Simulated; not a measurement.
# NClO: geometry and frequencies at several levels, part 2 of 2

Aim: geometry and frequencies at several levels, for NClO, with the cost of each level.

Gaussian bases. The steps go on from the part before.

### Step 10. Frequencies, PBE-D4/def2-SVP

Contents of input.yaml:

```yaml
crystal:
  periodic: [false, false, false]
  atoms:
    - { symbol: O, position_ang: [-1.59923505, -0.2034524, -0.00584828] }
    - { symbol: "N", position_ang: [-0.7689905, 0.58820983, -0.00605113] }
    - { symbol: Cl, position_ang: [1.10324556, -0.15862742, 0.00544941] }
basis:
  gaussian: { orbitals: def2-SVP }
hamiltonian:
  xc: pbe
  dispersion: d4
phonons: {}
```

On the command line:

```console
$ dft run input.yaml --threads 2 --pin off --max-ram 5120MiB --backend cpu --events-out ev --progress --plain --runs-dir out
```

The log of the run (excerpt; [...] marks lines left out):

```text
Warning: RAYON_NUM_THREADS=2 ignored (pool sized by the plan → 2); use --threads N
[...]
Functional definition: PBE
[...]
510 factors; their error is unknown
[...]
mean field -16042.20363435 eV, -589.5401097663 hartree, gradient 3.7e-5 eV, S^2 0.000000; 0 other end points of the search recorded, 0 dependent functions left out
[...]
reference -16042.20364875 eV, -589.5401102954 hartree; 16, 16 occupied and 30, 30 virtual orbitals, 510 factors
[...]
510 factors; their error is unknown
mean field -16042.20347487 eV, -589.5401039056 hartree, gradient 6.7e-7 eV, S^2 0.000000; 0 other end points of the search recorded, 0 dependent functions left out
[...]
reference -16042.20348927 eV, -589.5401044347 hartree; 16, 16 occupied and 30, 30 virtual orbitals, 510 factors
[...]
510 factors; their error is unknown
[...]
510 factors; their error is unknown
[...]
mean field -16042.20363463 eV, -589.5401097763 hartree, gradient 1.0e-6 eV, S^2 0.000000; 0 other end points of the search recorded, 0 dependent functions left out
[...]
reference -16042.20364903 eV, -589.5401103055 hartree; 16, 16 occupied and 30, 30 virtual orbitals, 510 factors
[...]
510 factors; their error is unknown
mean field -16042.20361263 eV, -589.5401089679 hartree, gradient 8.6e-7 eV, S^2 0.000000; 0 other end points of the search recorded, 0 dependent functions left out
[...]
reference -16042.20362702 eV, -589.5401094970 hartree; 16, 16 occupied and 30, 30 virtual orbitals, 510 factors
Total energy: -16042.24430888 eV, -589.5416045278 hartree
Atom 0 at    -1.599235    -0.203452    -0.005848 Å, force    -0.001452    -0.000388    -0.000004 eV/Å
Atom 1 at    -0.768991     0.588210    -0.006051 Å, force     0.001009     0.000123     0.000004 eV/Å
Atom 2 at     1.103246    -0.158627     0.005449 Å, force     0.000443     0.000265     0.000001 eV/Å
Dipole moment:    -0.337653     0.033922    -0.001598 e Å
Vibrations: 326.57 597.90 1906.00 cm⁻¹, zero-point energy 0.175466 eV
```

Run time: 5.4 s. Hardware: 2 threads of Arm Neoverse N1, shared host; peak memory 0.09 GiB.

Harmonic frequencies (cm⁻¹; negative: imaginary): 327, 598, 1906.

### Step 11. Relaxation, PBE0-D4/def2-TZVPP

This run stands in another session on the same molecule. It ended at:

```xyz
3

O    -1.5626   -0.2021   -0.0057
N    -0.7516    0.5799   -0.0059
Cl    1.0492   -0.1517    0.0052
```

### Step 12. Relaxation, MP2/def2-TZVPP

Contents of input.yaml:

```yaml
crystal:
  periodic: [false, false, false]
  atoms:
    - { symbol: O, position_ang: [-1.56259357, -0.20206945, -0.00569876] }
    - { symbol: "N", position_ang: [-0.75161119, 0.57992511, -0.00593799] }
    - { symbol: Cl, position_ang: [1.04922476, -0.15172565, 0.00518675] }
basis:
  gaussian: { orbitals: def2-TZVPP }
correlation:
  method: mp2
relax:
  f_tol: 0.002
  max_steps: 40
```

On the command line:

```console
$ dft run input.yaml --threads 2 --pin off --max-ram 5120MiB --backend cpu --events-out ev --progress --plain --runs-dir out
```

The log of the run (excerpt; [...] marks lines left out):

```text
Warning: RAYON_NUM_THREADS=2 ignored (pool sized by the plan → 2); use --threads N
[...]
[... 1 set-up line as earlier in the session ...]
[...]
727 factors; integrals over basis functions are off by at most 3.2e-4 eV
[...]
mean field -16021.16768560 eV, -588.7670529084 hartree, gradient 1.7e-6 eV, S^2 0.000000; 0 other end points of the search recorded, 0 dependent functions left out; unrestricted orbitals would lower it
7 core orbitals not correlated: weight in the atoms' cores, before any rotation towards them, 1.000 or more for the frozen orbitals, at most 0.000 for the correlated occupied ones
reference -16021.16768560 eV, -588.7670529084 hartree; 9, 9 occupied and 88, 88 virtual orbitals, 727 factors
second order -17.14973253 eV of doubles, -0.00000000 eV of singles
[...]
727 factors; integrals over basis functions are off by at most 3.4e-4 eV
mean field -16021.05559748 eV, -588.7629337458 hartree, gradient 2.8e-6 eV, S^2 0.000000; 1 other end points of the search recorded, 0 dependent functions left out; unrestricted orbitals would lower it
7 core orbitals not correlated: weight in the atoms' cores, before any rotation towards them, 1.000 or more for the frozen orbitals, at most 0.000 for the correlated occupied ones
reference -16021.05559748 eV, -588.7629337458 hartree; 9, 9 occupied and 88, 88 virtual orbitals, 727 factors
second order -17.29057626 eV of doubles, -0.00000000 eV of singles
[...]
Total energy: -16038.34617374 eV, -589.3983507035 hartree
Atom 0 at    -1.586282    -0.203664    -0.005792 Å, force    -0.000609    -0.000369    -0.000001 eV/Å
Atom 1 at    -0.772698     0.590141    -0.006076 Å, force     0.000331     0.000382    -0.000000 eV/Å
Atom 2 at     1.094001    -0.160347     0.005418 Å, force     0.000278    -0.000013     0.000001 eV/Å
Dipole moment:    -0.545439     0.069793    -0.002653 e Å
Checks for a lower state left out: cluster_reference
```

Wall time 17 s (2 threads of Arm Neoverse N1, shared host); peak memory 0.18 GiB.

Step by step:

```csv
step,energy from step 1 (eV),largest force component (eV/Å)
1,0.0000,1.2478
2,-0.0215,0.3064
3,-0.0275,0.2316
4,-0.0274,0.1734
5,-0.0287,0.0187
6,-0.0288,0.0006
```

Step 1 is the start. Step 4 was tried and not accepted.

Before: Bond lengths: O1–N2 1.127 Å, N2–Cl3 1.944 Å. Angles: O1–N2–Cl3 113.9°.

After: Bond lengths: O1–N2 1.137 Å, N2–Cl3 2.012 Å. Angles: O1–N2–Cl3 113.8°.

### Step 13. Frequencies, MP2/def2-TZVPP

Contents of input.yaml:

```yaml
crystal:
  periodic: [false, false, false]
  atoms:
    - { symbol: O, position_ang: [-1.58628231, -0.20366377, -0.00579212] }
    - { symbol: "N", position_ang: [-0.77269829, 0.59014082, -0.00607604] }
    - { symbol: Cl, position_ang: [1.0940006, -0.16034704, 0.00541816] }
basis:
  gaussian: { orbitals: def2-TZVPP }
correlation:
  method: mp2
phonons: {}
```

On the command line:

```console
$ dft run input.yaml --threads 2 --pin off --max-ram 5120MiB --backend cpu --events-out ev --progress --plain --runs-dir out
```

The log of the run (excerpt; [...] marks lines left out):

```text
Warning: RAYON_NUM_THREADS=2 ignored (pool sized by the plan → 2); use --threads N
[...]
[... 1 set-up line as earlier in the session ...]
[...]
728 factors; integrals over basis functions are off by at most 3.3e-4 eV
[...]
mean field -16021.05559512 eV, -588.7629336593 hartree, gradient 2.5e-6 eV, S^2 0.000000; 0 other end points of the search recorded, 0 dependent functions left out; unrestricted orbitals would lower it
7 core orbitals not correlated: weight in the atoms' cores, before any rotation towards them, 1.000 or more for the frozen orbitals, at most 0.000 for the correlated occupied ones
reference -16021.05559512 eV, -588.7629336593 hartree; 9, 9 occupied and 88, 88 virtual orbitals, 728 factors
second order -17.29057732 eV of doubles, -0.00000000 eV of singles
[...]
728 factors; integrals over basis functions are off by at most 3.3e-4 eV
[...]
mean field -16021.05770689 eV, -588.7630112652 hartree, gradient 1.9e-6 eV, S^2 0.000000; 0 other end points of the search recorded, 0 dependent functions left out; unrestricted orbitals would lower it
7 core orbitals not correlated: weight in the atoms' cores, before any rotation towards them, 1.000 or more for the frozen orbitals, at most 0.000 for the correlated occupied ones
reference -16021.05770689 eV, -588.7630112652 hartree; 9, 9 occupied and 88, 88 virtual orbitals, 728 factors
second order -17.28845394 eV of doubles, -0.00000000 eV of singles
[...]
Total energy: -16038.34617244 eV, -589.3983506557 hartree
Atom 0 at    -1.586282    -0.203664    -0.005792 Å, force    -0.000615    -0.000369    -0.000001 eV/Å
Atom 1 at    -0.772698     0.590141    -0.006076 Å, force     0.000332     0.000381    -0.000000 eV/Å
Atom 2 at     1.094001    -0.160347     0.005418 Å, force     0.000283    -0.000013     0.000001 eV/Å
Dipole moment:    -0.545439     0.069793    -0.002653 e Å
Vibrations: 333.88 596.93 1861.87 cm⁻¹, zero-point energy 0.173124 eV
Checks for a lower state left out: cluster_reference
```

It took 29 s on 2 threads of Arm Neoverse N1, shared host; peak memory 0.18 GiB.

Harmonic frequencies (cm⁻¹; negative: imaginary): 334, 597, 1862.

### Step 14. The levels compared

| level | O1–N2 (Å) | N2–Cl3 (Å) | rotational constants (MHz) | dipole (D) | highest frequency (cm⁻¹) | CPU time |
| --- | --- | --- | --- | --- | --- | --- |
| HF/STO-3G | 1.2030 | 1.8617 | 77662, 6253, 5787.1 | 1.56 | 2003 | 2.8 s |
| HF/6-31G* | 1.1156 | 1.9067 | 89885, 6138.2, 5745.8 | 1.84 | 2106 | 7 s |
| LDA/def2-SVP | 1.1421 | 1.9560 | 89347, 5750.8, 5403 | 1.25 | 1941 | 4.7 s |
| PBE-D4/def2-SVP | 1.1472 | 2.0157 | 87533, 5476.3, 5153.9 | 1.63 | 1906 | 3 s |
| PBE0-D4/def2-TZVPP | 1.1266 | 1.9438 | 89970, 5877.2, 5516.8 | 1.79 | - | 19 s |
| MP2/def2-TZVPP | 1.1367 | 2.0119 | 87161, 5551.6, 5219.2 | 2.64 | 1862 | 32 s |

Constants are for the commonest isotopes at the equilibrium geometry; times are CPU times of the relaxations.

### Step 15. Results

What follows sums up all 2 parts.

| quantity | value |
| --- | --- |
| O1–N2 at MP2/def2-TZVPP | 1.137 Å |
| N2–Cl3 at MP2/def2-TZVPP | 2.012 Å |
| frequencies at MP2/def2-TZVPP | 334 to 1862 cm⁻¹ |

In words: The O–N distance spreads over 0.087 Å, from HF/6-31G* (shortest) to HF/STO-3G. No mode is imaginary, so the geometry is a minimum.
